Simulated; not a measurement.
Reactions of `COC(S)=CN`.

Isolated molecules relaxed with PBE0-D4/def2-TZVP; ΔE leaves out vibrations. CCSD(T)/CBS adds triple-zeta CCSD(T) − MP2 to the extrapolated MP2 energy (def2 sets, frozen cores). This one scheme is used for every species, atoms too. Double bonds are as drawn, so ΔE can hold a change between cis and trans. No spin–orbit coupling; open shells (•) take unrestricted orbitals. Spin–orbit coupling would lower the free atoms: a little for C, O, S. One conformer a species, not always the lowest.

(1) Order these by ΔE at CCSD(T)/CBS, lowest first. (Best estimate.)
A. `CO/C(S)=C/N` → 3 C• + 7 H• + N• + O• + S•
B. `CO/C(S)=C/N` → `CC(O)C(N)=S`
C. `CO/C(S)=C/N` + H₂ → `CO/C=C/N` + H₂S
D. `CO/C(S)=C/N` → `CC(N)(O)C=S`
E. `CO/C(S)=C/N` → `NC(S)CC=O`
F. `CO/C(S)=C/N` → `CN1CSC1O`
G. `CO/C(S)=C/N` + H₂ → `C=C(S)OC` + NH₃
H. `CO/C(S)=C/N` + H–F → `N/C=C(/F)S` + CH₃OH

Largest T1 diagnostic: 0.015, for `CC(O)C(N)=S`.

Results:

(1) B (-129.0 kJ/mol), G (-81.8 kJ/mol), D (-70.1 kJ/mol), E (-59.8 kJ/mol), C (-48.4 kJ/mol), F (-18.0 kJ/mol), H (+30.5 kJ/mol), A (+4939.7 kJ/mol).

Wall times of runs on species here: PBE0-D4/def2-TZVP relaxation (13 runs), 0.15 to 49 s each. They ran on 2 to 4 threads of various AMD EPYC and Arm Neoverse processors (where recorded), plus one NVIDIA H100 GPU for 5 of the runs. Some shared hosts and GPUs; development build.
